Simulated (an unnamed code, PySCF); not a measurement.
Noncovalent pair: HF (SMILES F) (first 2 atoms) with HF (SMILES F); geometry from B3LYP-D3(BJ)/def2-TZVP, rigid monomers moved along the line of their centres of mass till F1···H4 is 1.62 Å.
(charge 0, multiplicity 1):
```xyz
4

F     -0.0019    -0.0457     0.2412
H     -0.5306    -0.7020    -0.1468
F     -0.1350    -0.3196     2.7580
H      0.0102    -0.0978     1.8647
```

Monomers are frozen at their geometry in the pair; levels with a basis set take the counterpoise correction. Rows marked so take none.

Correlated levels freeze the cores. CBS(a, b) extrapolates the correlation energy as X⁻³ and adds the Hartree–Fock energy of set b. Rows in 6-31G* carry no dispersion term and start afresh at each structure (6-31G* with six Cartesian d functions).

Codes used: unnamed code (Gaussian orbitals); PySCF for 6-31G* rows, the dispersion terms. Each number belongs to the level named beside it.

| level | interaction energy (meV) |
|---|---|
| PBE-D3(BJ)/def2-TZVPPD | -181.9 |
| r2SCAN/def2-TZVPPD | -195.0 |
| r2SCAN-D4/def2-TZVPPD | -197.5 |
| B3LYP/6-31G* | -197.0 |
| B3LYP/6-31G* (no counterpoise) | -339.3 |
| B3LYP-D3(BJ)/def2-TZVPPD | -178.7 |
| MP2/CBS(aug-cc-pVTZ, aug-cc-pVQZ) | -164.3 |
| CCSD/aug-cc-pVTZ | (withheld) |
| CCSD(T)/CBS(aug-cc-pVTZ, aug-cc-pVQZ) | (withheld) |

Question: Some entries are withheld; supply them.

Answer: 
- CCSD/aug-cc-pVTZ, interaction energy (meV): -142.0
- CCSD(T)/CBS(aug-cc-pVTZ, aug-cc-pVQZ), interaction energy (meV): -172.0

The unnamed code is a program for electronic structure.
